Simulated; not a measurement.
Highest harmonic wavenumber: PBE against CCSD(T) for 11 alkali and alkaline-earth species (cm⁻¹; each level at its own relaxed geometries; where no basis is named, def2-TZVP; correlated levels with the program's default frozen cores; DFT functionals carry a dispersion term only where D3 is named).

```csv
species,quantity,PBE,r2SCAN,B3LYP (VWN5),PBE0,CCSD(T),PBE − CCSD(T)
"LiF, singlet",highest mode,902,910,926,928,923,-21
"NaF, singlet",highest mode,520,539,537,540,545,-25
"KCl, singlet",highest mode,271,275,272,276,276,-5
"[MgF]+, singlet",highest mode,777,817,807,818,820,-42
"LiCl, singlet",highest mode,645,647,650,656,651,-5
"[CaCl]+, singlet",highest mode,446,453,445,454,441,+6
"[CaF]+, singlet",highest mode,681,693,685,694,669,+13
"NaCl, singlet",highest mode,356,364,361,364,363,-7
"[MgCl]+, singlet",highest mode,530,556,540,553,551,-21
"KF, singlet",highest mode,415,425,422,426,421,-6
"[BeCl]+, singlet",highest mode,980,1003,993,1008,986,-6
```

Over these rows PBE lies above CCSD(T) in 2 and below it in 9. Mean signed difference -11.0 cm⁻¹ (median -6.0), mean absolute 14.4 cm⁻¹. Range: -42 ([MgF]+, singlet) to +13 ([CaF]+, singlet); nearest: KCl, singlet; LiCl, singlet.

Modes are matched by rank, not by symmetry. CCSD(T) is a level with limits of its own, so these are differences from it and not errors. Atoms up to krypton are treated without relativity. How the rows were picked: each rests on the lowest structure that CCSD(T) found for a species, here main-group singlets alone with hydrogen on one element at most, and only if it has the bonds drawn (isomer and cluster sets apart). 11 such values of this class stand on points that pass the checks (modes over 15 cm⁻¹, clear bonding, no singlet with degenerate open orbitals and, where defined, T1 under 0.022 for singlets or 0.03 for open shells and <S²> within 0.1 of the pure value); d metals and atoms beyond krypton are not taken. For 11 of them PBE reaches like points (same bonds, angles within 12°, torsions within 30°, angle sums at three-coordinate atoms within 8°) that pass too. All of them are shown. Differences are taken before rounding.
